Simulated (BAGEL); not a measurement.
# SiN2H6 (SMILES NN[SiH3]) at HF/3-21G (density fitting with qzvpp-jkfit)

Aim: the vertical singlet–triplet gap of SiN2H6 at HF/3-21G (density fitting with qzvpp-jkfit), from 2 runs. 

The results are computed with BAGEL 1.2.2.

1 further run of the same task is left out (set aside as unsound or not needed).

## (1) Starting point

SiN2H6: 9 atoms, total charge 0, spin state singlet. SMILES: `NN[SiH3]`. Geometry: relaxed at PBE0-D4/def2-TZVP. This is one conformer, not always the lowest.

Bond lengths: N1–N2 1.407 Å, N2–Si3 1.714 Å, N1–H4 1.014 Å, N1–H5 1.013 Å, N2–H6 1.005 Å, Si3–H7 1.494 Å, Si3–H8 1.491 Å, Si3–H9 1.486 Å. Some angles: N1–N2–Si3 123.5°, N1–N2–H6 112.1°, Si3–N2–H6 123.5°, N2–N1–H4 110.8°, N2–N1–H5 110.1°, N2–Si3–H7 112.3°, N2–Si3–H8 110.9°, N2–Si3–H9 107.1°, H4–N1–H5 108.5°, H7–Si3–H8 106.4°.

## (2) A single-point energy at HF/3-21G (density fitting with qzvpp-jkfit)

File input.json:

```json
{ "bagel": [

{
  "title": "molecule",
  "basis": "3-21g",
  "df_basis": "qzvpp-jkfit",
  "angstrom": true,
  "geometry": [
    { "atom": "N", "xyz": [      -0.558800,       0.925000,      -1.203100 ] },
    { "atom": "N", "xyz": [      -0.285500,       0.708200,       0.159700 ] },
    { "atom": "Si", "xyz": [       0.408400,      -0.736600,       0.767500 ] },
    { "atom": "H", "xyz": [       0.267900,       0.761300,      -1.767500 ] },
    { "atom": "H", "xyz": [      -1.290500,       0.297600,      -1.515600 ] },
    { "atom": "H", "xyz": [      -0.377500,       1.549300,       0.701800 ] },
    { "atom": "H", "xyz": [       1.729200,      -1.040000,       0.139600 ] },
    { "atom": "H", "xyz": [      -0.469800,      -1.907300,       0.484500 ] },
    { "atom": "H", "xyz": [       0.576500,      -0.557300,       2.233000 ] }
  ]
},

{ "title": "hf" },

{ "title": "print", "file": "orbitals.molden", "orbitals": true }

]}
```

On the command line:

```
BAGEL_NUM_THREADS=1 BAGEL input.json > input.out
```

The program printed:

```text
* using 1 threads per process

  ===============================================================
  ===============================================================

  *** Geometry ***

  { "atom" : "N", "xyz" : [     -1.055979,      1.747997,     -2.273530 ] },
  { "atom" : "N", "xyz" : [     -0.539517,      1.338304,      0.301789 ] },
  { "atom" : "Si", "xyz" : [      0.771764,     -1.391972,      1.450365 ] },
  { "atom" : "H", "xyz" : [      0.506258,      1.438648,     -3.340091 ] },
  { "atom" : "H", "xyz" : [     -2.438692,      0.562382,     -2.864069 ] },
  { "atom" : "H", "xyz" : [     -0.713372,      2.927753,      1.326210 ] },
  { "atom" : "H", "xyz" : [      3.267714,     -1.965315,      0.263806 ] },
  { "atom" : "H", "xyz" : [     -0.887793,     -3.604275,      0.915572 ] },
  { "atom" : "H", "xyz" : [      1.089427,     -1.053144,      4.219758 ] },

  Number of auxiliary basis functions:      390

  Since a DF basis is specified, we compute 2- and 3-index integrals:
    o Being stored without compression. Storage requirement is 0.006 GB

  Number of basis functions:       43
  Number of electrons      :       34

    * METHOD: MOLECULE                             0.09

  *** RHF ***

  === Nuclear Repulsion ===
   117.1776554890

      * DIIS with orbital gradients will be used.

  === RHF iteration (3-21g) ===
      0       -399.04233291          0.02236837           0.02
      1       -399.10630316          0.00959358           0.02
      2       -399.12040874          0.00161968           0.02
      3       -399.12094263          0.00032238           0.02
      4       -399.12096750          0.00011593           0.02
      5       -399.12097512          0.00002353           0.02
      6       -399.12097548          0.00000505           0.02
      7       -399.12097550          0.00000084           0.02
      8       -399.12097550          0.00000020           0.02
      9       -399.12097550          0.00000008           0.02
     10       -399.12097550          0.00000002           0.02
     11       -399.12097550          0.00000001           0.02
    * SCF iteration converged.

    * Permanent dipole moment:
           (   -0.146031,     0.234972,     0.076948) a.u.

    * METHOD: HF                                   0.26

    * METHOD: PRINT                                0.00

  ===============================================================
```

Wall time 0.5 s (1 thread of Arm Neoverse V2, shared host).

## (3) The triplet

File calc.json:

```json
{ "bagel" : [

{
  "title" : "molecule",
  "basis" : "3-21g",
  "df_basis" : "qzvpp-jkfit",
  "angstrom" : true,
  "geometry" : [
    { "atom" : "N", "xyz" : [   -0.558800,    0.925000,   -1.203100 ] },
    { "atom" : "N", "xyz" : [   -0.285500,    0.708200,    0.159700 ] },
    { "atom" : "Si", "xyz" : [    0.408400,   -0.736600,    0.767500 ] },
    { "atom" : "H", "xyz" : [    0.267900,    0.761300,   -1.767500 ] },
    { "atom" : "H", "xyz" : [   -1.290500,    0.297600,   -1.515600 ] },
    { "atom" : "H", "xyz" : [   -0.377500,    1.549300,    0.701800 ] },
    { "atom" : "H", "xyz" : [    1.729200,   -1.040000,    0.139600 ] },
    { "atom" : "H", "xyz" : [   -0.469800,   -1.907300,    0.484500 ] },
    { "atom" : "H", "xyz" : [    0.576500,   -0.557300,    2.233000 ] }
  ]
},
{
  "title" : "uhf",
  "nopen" : 2
},
{
  "title" : "print",
  "file" : "orbitals.molden",
  "orbitals" : true
}

]}
```

On the command line:

```
BAGEL_NUM_THREADS=1 BAGEL calc.json > calc.out
```

The program printed:

```text
* using 1 threads per process

  ===============================================================
  ===============================================================

  *** Geometry ***

  { "atom" : "N", "xyz" : [     -1.055979,      1.747997,     -2.273530 ] },
  { "atom" : "N", "xyz" : [     -0.539517,      1.338304,      0.301789 ] },
  { "atom" : "Si", "xyz" : [      0.771764,     -1.391972,      1.450365 ] },
  { "atom" : "H", "xyz" : [      0.506258,      1.438648,     -3.340091 ] },
  { "atom" : "H", "xyz" : [     -2.438692,      0.562382,     -2.864069 ] },
  { "atom" : "H", "xyz" : [     -0.713372,      2.927753,      1.326210 ] },
  { "atom" : "H", "xyz" : [      3.267714,     -1.965315,      0.263806 ] },
  { "atom" : "H", "xyz" : [     -0.887793,     -3.604275,      0.915572 ] },
  { "atom" : "H", "xyz" : [      1.089427,     -1.053144,      4.219758 ] },

  Number of auxiliary basis functions:      390

  Since a DF basis is specified, we compute 2- and 3-index integrals:
    o Being stored without compression. Storage requirement is 0.006 GB

  Number of basis functions:       43
  Number of electrons      :       34

    * METHOD: MOLECULE                             0.09

  *** Open-shell HF ***

  === Nuclear Repulsion ===
   117.1776554890

      * DIIS with orbital gradients will be used.

  === UHF iteration (3-21g) ===
      0       -398.79470727          0.03598455           0.03
      1       -398.87171364          0.01693310           0.03
      2       -398.89024722          0.00836847           0.03
      3       -398.89494555          0.00266580           0.03
      4       -398.89744976          0.00049928           0.03
      5       -398.89778279          0.00023510           0.03
      6       -398.89793043          0.00013625           0.03
      7       -398.89799732          0.00007663           0.03
      8       -398.89801782          0.00003926           0.03
      9       -398.89802113          0.00002127           0.03
     10       -398.89802318          0.00001352           0.03
     11       -398.89802412          0.00000757           0.03
     12       -398.89802436          0.00000406           0.03
     13       -398.89802441          0.00000206           0.03
     14       -398.89802442          0.00000105           0.03
     15       -398.89802442          0.00000069           0.03
     16       -398.89802442          0.00000038           0.03
     17       -398.89802442          0.00000025           0.03
     18       -398.89802442          0.00000014           0.03
     19       -398.89802442          0.00000007           0.03
     20       -398.89802442          0.00000003           0.03
     21       -398.89802442          0.00000001           0.03
     22       -398.89802442          0.00000001           0.03
    * SCF iteration converged.

    * S^2 (UHF) is 2.0141

    * Permanent dipole moment:
           (    0.685872,    -1.178207,     1.035747) a.u.

    * METHOD: UHF                                  0.84

    * METHOD: PRINT                                0.00

  ===============================================================
```

Wall time 1.1 s (1 thread of Arm Neoverse V2, shared host).

## (4) Summary of results

At HF/3-21G (density fitting with qzvpp-jkfit):

| quantity | value |
| --- | --- |
| singlet: total energy | -399.12098 Eh |
| singlet: dipole moment | 0.73 D |
| singlet: HOMO energy | -10.13 eV |
| singlet: LUMO energy | 4.67 eV |
| singlet: HOMO–LUMO gap | 14.80 eV |
| triplet: total energy | -398.89802 Eh |
| triplet: dipole moment | 4.35 D |
| triplet: ⟨S²⟩ | 2.014 |
| vertical energy of the triplet above the singlet | 6.067 eV |

At this shape the triplet lies 6.07 eV (585 kJ/mol) above the singlet.
